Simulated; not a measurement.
Reaction: LiF (SMILES [Li][F]) → Li (doublet) + F (doublet) (the F-Li bond breaks)
Each species at its own B3LYP-D3(BJ)/def2-TZVP minimum.

Total energies in hartree. UHF or UKS for unpaired electrons; spin-orbit terms are left out. Cores are frozen in correlated methods. No relativity. For partners of very few electrons the exact lower level stands in for a higher one.

| species | HF/def2-TZVPP | CCSD(T)/def2-TZVPP | HF/def2-QZVPP | CCSD(T)/def2-QZVPP | CCSDT(Q)/def2-QZVPP |
|---|---|---|---|---|---|
| 1: LiF (SMILES [Li][F]) | -106.98564 | -107.26493 | -106.99176 | -107.29915 | -107.29942 |
| 2: Li (doublet) | -7.43268 | -7.43268 | -7.43274 | -7.43274 | -7.43274 |
| 3: F (doublet) | -99.41180 | -99.62506 | -99.41589 | -99.65118 | -99.65148 |

### Question
Work out the bond dissociation energy (enthalpy at 298 K, B3LYP-D3(BJ) rigid-rotor harmonic-oscillator terms) in kcal/mol: take Hartree-Fock from def2-QZVPP, extrapolate the CCSD(T) correlation energy as X^-3 (X = 3, 4), and add CCSDT(Q) - CCSD(T) in def2-QZVPP. The further terms named in the bracket sum to -0.00074 hartree. 1 hartree = 627.51 kcal/mol.

### Answer

Species 1: correlation (64·(-0.30739) - 27·(-0.27929))/37 = -0.32790; step -0.00027; E1 = -106.99176 + (-0.32790) + (-0.00027) = -107.31993
Species 2: correlation (64·(0.00000) - 27·(0.00000))/37 = 0.00000; step +0.00000; E2 = -7.43274 + (0.00000) + (+0.00000) = -7.43274
Species 3: correlation (64·(-0.23529) - 27·(-0.21326))/37 = -0.25137; step -0.00030; E3 = -99.41589 + (-0.25137) + (-0.00030) = -99.66756
-1·E1 +1·E2 +1·E3 -0.00074 = 0.21889 hartree = 137.4 kcal/mol.
